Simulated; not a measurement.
Reaction: AlF3 (SMILES [F][Al]([F])[F]) → AlF2 (SMILES [Al]([F])[F], doublet) + F (doublet) (the Al-F bond breaks)
Each species at its own B3LYP-D3(BJ)/def2-TZVP minimum.

Total energies in hartree. Open shells are spin-unrestricted; no spin-orbit coupling. Cores are frozen in correlated methods. No relativity.

```tsv
species	HF/cc-pV(T+d)Z	CCSD(T)/cc-pV(T+d)Z	HF/cc-pV(Q+d)Z	CCSD(T)/cc-pV(Q+d)Z	CCSD(T)/cc-pV(D+d)Z	CCSDT(Q)/cc-pV(D+d)Z
1: AlF3 (SMILES [F][Al]([F])[F])	-540.60056	-541.45105	-540.63548	-541.56312	-541.10877	-541.11069
2: AlF2 (SMILES [F][Al][F], doublet)	-441.01068	-441.58633	-441.03478	-441.66263	-441.35489	-441.35637
3: F (doublet)	-99.40552	-99.62036	-99.41377	-99.65026	-99.52757	-99.52776
```

Q: Work out the bond dissociation energy (enthalpy at 298 K, B3LYP-D3(BJ) rigid-rotor harmonic-oscillator terms) in kcal/mol: take Hartree-Fock from cc-pV(Q+d)Z, extrapolate the CCSD(T) correlation energy as X^-3 (X = 3, 4), and add CCSDT(Q) - CCSD(T) in cc-pV(D+d)Z. The further terms named in the bracket sum to -0.00205 hartree. 1 hartree = 627.51 kcal/mol.

A: 
Species 1: correlation (64·(-0.92764) - 27·(-0.85049))/37 = -0.98394; step -0.00192; E1 = -540.63548 + (-0.98394) + (-0.00192) = -541.62134
Species 2: correlation (64·(-0.62785) - 27·(-0.57565))/37 = -0.66594; step -0.00148; E2 = -441.03478 + (-0.66594) + (-0.00148) = -441.70220
Species 3: correlation (64·(-0.23649) - 27·(-0.21484))/37 = -0.25229; step -0.00019; E3 = -99.41377 + (-0.25229) + (-0.00019) = -99.66625
-1·E1 +1·E2 +1·E3 -0.00205 = 0.25084 hartree = 157.4 kcal/mol.
